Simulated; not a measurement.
The input, for the program:

```yaml
crystal:
  periodic: [false, false, false]
  atoms:
    - {symbol: Al, position_ang: [0.000000, 0.000000, 1.730700]}
    - {symbol: O, position_ang: [0.000000, 0.000000, 0.035000]}
    - {symbol: Ga, position_ang: [0.000000, 0.000000, -1.765700]}
basis:
  gaussian: {orbitals: cc-pVDZ}
magnetization: {spin_polarized: false, initial_magnetization: 2}
correlation: {method: bccd_t, electrons: outside_noble_gas}
scf: {lower_state_search: light}
output: {forces: true}
```

```sh
$ dft run in.yaml --threads 1 --pin off --events-out ev --progress --plain --max-ram 2393MiB
```

Output:

```
633 factors; integrals over basis functions are off by at most 5.7e-4 eV
mean field evaluation 1: about -60947.5525 eV, gradient 4.1e1 eV
mean field evaluation 2: about -60947.5630 eV, gradient 4.1e1 eV
mean field evaluation 4: about -60951.8214 eV, gradient 5.6e0 eV
mean field evaluation 8: about -60953.6468 eV, gradient 7.2e-1 eV
mean field evaluation 16: about -60953.6620 eV, gradient 1.4e-6 eV
mean field evaluation 32: about -60953.1744 eV, gradient 1.2e-1 eV
mean field evaluation 64: about -60950.6891 eV, gradient 1.2e0 eV
mean field evaluation 96: about -60953.6234 eV, gradient 2.5e0 eV
mean field evaluation 128: about -60949.4382 eV, gradient 4.0e0 eV
mean field evaluation 160: about -60950.4407 eV, gradient 4.3e-1 eV
...
cycle   6  -7.24451823 eV  change   -1.7e-4 eV  update   1.8e-4
cycle   7  -7.24447150 eV  change    4.7e-5 eV  update   8.3e-5
cycle   8  -7.24444788 eV  change    2.4e-5 eV  update   3.6e-5
cycle   9  -7.24444545 eV  change    2.4e-6 eV  update   1.9e-5
cycle  10  -7.24444157 eV  change    3.9e-6 eV  update   1.3e-5
cycle  11  -7.24443865 eV  change    2.9e-6 eV  update   1.0e-5
cycle  12  -7.24444029 eV  change   -1.6e-6 eV  update   7.0e-6
cycle  13  -7.24443989 eV  change    4.0e-7 eV  update   3.4e-6
cycle  14  -7.24443951 eV  change    3.8e-7 eV  update   1.5e-6
cycle  15  -7.24444011 eV  change   -6.0e-7 eV  update   6.0e-7
perturbative correction -0.28506431 eV, -0.0104759201 hartree
the calculation of the forces begins
Total energy: -60961.19155381 eV, -2240.2824686228 hartree
Atom 0 at     0.000000     0.000000     1.730700 Å, force    -0.000000    -0.000000     1.383206 eV/Å
Atom 1 at     0.000000     0.000000     0.035000 Å, force    -0.000000     0.000000    -0.726634 eV/Å
Atom 2 at     0.000000     0.000000    -1.765700 Å, force     0.000000    -0.000000    -0.656572 eV/Å
Dipole moment:     0.000000     0.000000    -0.050763 e Å
```

Forces (eV/Å):
```
Al   0.000  0.000  1.383
O    0.000  0.000 -0.727
Ga   0.000  0.000 -0.657
```

Ran on 1 thread of Arm Neoverse V2, shared host: 30 s wall, 0.22 GiB peak host memory.
